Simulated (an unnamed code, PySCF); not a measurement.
Molecule: C$_{6}$H$_{11}$, net charge 0, doublet state. It need not be the lowest isomer of its formula. 
Coordinates optimised at B3LYP-D3(BJ)/def2-TZVP (unnamed code):
SMILES: C[C]1CCCC1
```xyz
17

C      2.0943    -0.8117     0.1897
C      0.6976    -0.3189     0.1350
C     -0.3972    -0.9705    -0.6471
C     -1.6511    -0.1632    -0.2701
C     -1.1106     1.2526    -0.0182
C      0.2621     1.0211     0.6430
H      2.6977    -0.4390    -0.6542
H      2.6037    -0.4849     1.1008
H      2.1416    -1.9031     0.1477
H     -0.2090    -0.8974    -1.7320
H     -0.4947    -2.0405    -0.4346
H     -2.4288    -0.1923    -1.0342
H     -2.0797    -0.5651     0.6520
H     -0.9723     1.7656    -0.9739
H     -1.7813     1.8645     0.5859
H      0.9797     1.8166     0.4086
H      0.1726     1.0188     1.7403
```
Charge 0, spin multiplicity 2.


Property: enthalpy of formation at 298 K (from the atomisation energy, B3LYP-D3(BJ)/def2-TZVP harmonic zero-point and thermal terms from PySCF, and the atoms' enthalpies of formation in the G2/97 table; no spin-orbit terms, and no core term in the frozen-core levels), in kJ/mol. Correlated levels leave the core frozen unless marked. UHF or UKS for open shells. Spin-orbit coupling is left out. Non-relativistic unless marked X2C. The coupled-cluster limit lacks core correlation, which all-electron functionals hold. CBS(X,Y): correlation extrapolated as X^-3; Hartree-Fock from the larger set. [CCSD(T)-MP2]/basis is that difference in the basis named.

| level | program | enthalpy of formation at 298 K (kJ/mol) |
|---|---|---|
| revPBE-D4/def2-TZVPD | unnamed code + dftd4 | 64.9 |
| r2SCAN-D3(BJ)/def2-TZVPD | unnamed code + dftd3 | 39.5 |

### Question
What does RI-MP2/CBS(cc-pVTZ,cc-pVQZ)+[CCSD(T)-MP2]/cc-pVTZ (unnamed code) give?

### Answer
84.1 kJ/mol, so r2SCAN-D3(BJ)/def2-TZVPD differs from it by -44.6 kJ/mol.
